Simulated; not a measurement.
Bulk modulus B0 (GPa) of a set of cubic elemental solids other than molecular ones (27 solids), computed with PBE (plane waves, PAW) and with B3LYP (VWN-RPA form) (PAW). The set holds measured phases with no doubt noted on the run or the magnetic state but for the caveats below. 1 more of the class have both values but aren't in it, for one of these reasons: built or high-temperature cells, doubts on the run or the magnetic state, unlike cells, values of zero, layered or molecular crystals. Solids without a value at one level (not run, failed, or a magnetic order lost), or held back for tests, aren't counted.

All rows, in order of the shift (worked out from unrounded values):

```json
[
 {"solid": "bcc Fe", "PBE": "197", "B3LYP (VWN-RPA form)": "149", "shift (%)": "-24"},
 {"solid": "fcc Ag", "PBE": "91.5", "B3LYP (VWN-RPA form)": "71.7", "shift (%)": "-22"},
 {"solid": "fcc Cu", "PBE": "141", "B3LYP (VWN-RPA form)": "111", "shift (%)": "-21"},
 {"solid": "fcc Au", "PBE": "139", "B3LYP (VWN-RPA form)": "111", "shift (%)": "-21"},
 {"solid": "fcc Pd", "PBE": "168", "B3LYP (VWN-RPA form)": "144", "shift (%)": "-14.5"},
 {"solid": "fcc Sr", "PBE": "11.6", "B3LYP (VWN-RPA form)": "10.0", "shift (%)": "-13.8"},
 {"solid": "fcc Al", "PBE": "76.9", "B3LYP (VWN-RPA form)": "67.5", "shift (%)": "-12.3"},
 {"solid": "fcc Ni", "PBE": "197", "B3LYP (VWN-RPA form)": "175", "shift (%)": "-11.2"},
 {"solid": "fcc Pb", "PBE": "39.2", "B3LYP (VWN-RPA form)": "34.9", "shift (%)": "-11.0"},
 {"solid": "bcc Cs", "PBE": "1.96", "B3LYP (VWN-RPA form)": "1.77", "shift (%)": "-9.6"},
 {"solid": "bcc Rb", "PBE": "2.78", "B3LYP (VWN-RPA form)": "2.53", "shift (%)": "-9.3"},
 {"solid": "fcc Pt", "PBE": "248", "B3LYP (VWN-RPA form)": "226", "shift (%)": "-9.0"},
 {"solid": "bcc K", "PBE": "3.58", "B3LYP (VWN-RPA form)": "3.32", "shift (%)": "-7.2"},
 {"solid": "bcc Nb", "PBE": "169", "B3LYP (VWN-RPA form)": "158", "shift (%)": "-6.4"},
 {"solid": "bcc Na", "PBE": "7.77", "B3LYP (VWN-RPA form)": "7.45", "shift (%)": "-4.1"},
 {"solid": "fcc Rh", "PBE": "257", "B3LYP (VWN-RPA form)": "246", "shift (%)": "-4.0"},
 {"solid": "fcc Ir", "PBE": "347", "B3LYP (VWN-RPA form)": "340", "shift (%)": "-2.3"},
 {"solid": "diamond-structure Ge", "PBE": "59.0", "B3LYP (VWN-RPA form)": "58.0", "shift (%)": "-1.6"},
 {"solid": "bcc Li", "PBE": "13.9", "B3LYP (VWN-RPA form)": "13.7", "shift (%)": "-1.3"},
 {"solid": "fcc Ca", "PBE": "17.4", "B3LYP (VWN-RPA form)": "17.2", "shift (%)": "-1.1"},
 {"solid": "diamond-structure Si", "PBE": "88.7", "B3LYP (VWN-RPA form)": "89.5", "shift (%)": "+0.9"},
 {"solid": "bcc W", "PBE": "303", "B3LYP (VWN-RPA form)": "308", "shift (%)": "+1.8"},
 {"solid": "bcc Mo", "PBE": "259", "B3LYP (VWN-RPA form)": "264", "shift (%)": "+2.0"},
 {"solid": "diamond", "PBE": "433", "B3LYP (VWN-RPA form)": "444", "shift (%)": "+2.4"},
 {"solid": "grey tin (α-Sn)", "PBE": "35.1", "B3LYP (VWN-RPA form)": "36.4", "shift (%)": "+3.9"},
 {"solid": "bcc Ta", "PBE": "194", "B3LYP (VWN-RPA form)": "203", "shift (%)": "+4.6"},
 {"solid": "bcc V", "PBE": "182", "B3LYP (VWN-RPA form)": "202", "shift (%)": "+10.8"}
]
```

The shift from PBE to B3LYP (VWN-RPA form) has a median of -6.4 %, and eight in ten lie between -21 % and +3.0 %; B3LYP (VWN-RPA form) is the larger in 7 and the smaller in 20 of 27. Each level is at its own cell, so the shift holds the change of volume too.

The program's runs of these crystals have no spin polarisation, but for bcc Fe, fcc Ni. Meta-GGAs and exact exchange favour moments, which can bear on fcc Pd, bcc Fe, bcc V, fcc Pt, fcc Rh, fcc Ni.

Density-functional runs with spin start from parallel moments for bcc Fe, parallel moments for fcc Ni.

Spin–orbit coupling is left out, also for the solids with elements from indium on (bcc Ta, fcc Pt, grey tin (α-Sn), bcc W, fcc Ir, bcc Cs, fcc Pb, fcc Au); its size isn't shown.

Exact exchange on metals is sensitive to the k mesh.

Each level is taken at its own relaxed cell. Caveats: the cell is over a tenth larger than the published one: the level's own overestimate first of all, though another phase or state, or a fault of the published cell, is possible (B3LYP (VWN-RPA form): fcc Ag, fcc Pb, fcc Au); the gap of the solid is closed in this run (diamond-structure Ge). The program's density-functional and Hartree–Fock values are scalar-relativistic unless marked +SOC, with PAW data made under PBE.
